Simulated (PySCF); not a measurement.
A species of formula C4H2N2 has this rotational fingerprint, computed with PBE0-D3(BJ)/def2-SVP geometry optimisation, gas phase (PySCF):

| Quantity | Value |
| --- | --- |
| Rotational constants | A = 46625, B = 1481, C = 1436 MHz |
| Dipole components | \|μa\| = 0.00 D, \|μb\| = 0.00 D, \|μc\| = 0.00 D |
| Inertial defect | 0.00 u·Å² |
| κ | -1.00 |

Question: Which structure is it? (One computed conformer of each.)
A. `[H]/N=C/C#CC#N`
B. `N#C/C=C\C#N`
C. `N#C/C=C/C#N`
D. `C=C(C#N)C#N`
E. `[H]/N=C(\C#C)C#N`

Answer: C. It is N#C/C=C/C#N, a near-prolate asymmetric top, point group C2h. The candidates at the same level (rigid rotor, commonest isotopes):

```tsv
SMILES	A (MHz)	B (MHz)	C (MHz)	μa (D)	μb (D)	μc (D)	Δ (u·Å²)	point group	rotor
C=C(C#N)C#N	6557	2882	2002	0.00	4.22	0.00	0.00	C2v	asymmetric top
[H]/N=C(\C#C)C#N	6498	2904	2007	4.68	0.35	0.00	0.00	Cs	asymmetric top
N#C/C=C\C#N	7575	2584	1927	0.00	5.14	0.00	0.00	C2v	asymmetric top
N#C/C=C/C#N	46625	1481	1436	0.00	0.00	0.00	0.00	C2h	near-prolate asymmetric top
[H]/N=C/C#CC#N	52044	1349	1315	4.18	2.20	0.00	0.00	Cs	near-prolate asymmetric top
```

`C=C(C#N)C#N` has B 95 % too high; `[H]/N=C(\C#C)C#N` has B 96 % too high; `[H]/N=C/C#CC#N` has A 12 % too high; `N#C/C=C\C#N` has A 84 % too low. No structure here is proved a minimum.

Cost: 5 timed runs behind this (PBE0-D3(BJ)/def2-SVP geometry optimisation; inputs of 8 atoms) needed 12 to 32 s of wall time each (median 20 s), on one thread of Intel Xeon Platinum 8259CL (where recorded). Some hosts were shared with other jobs.
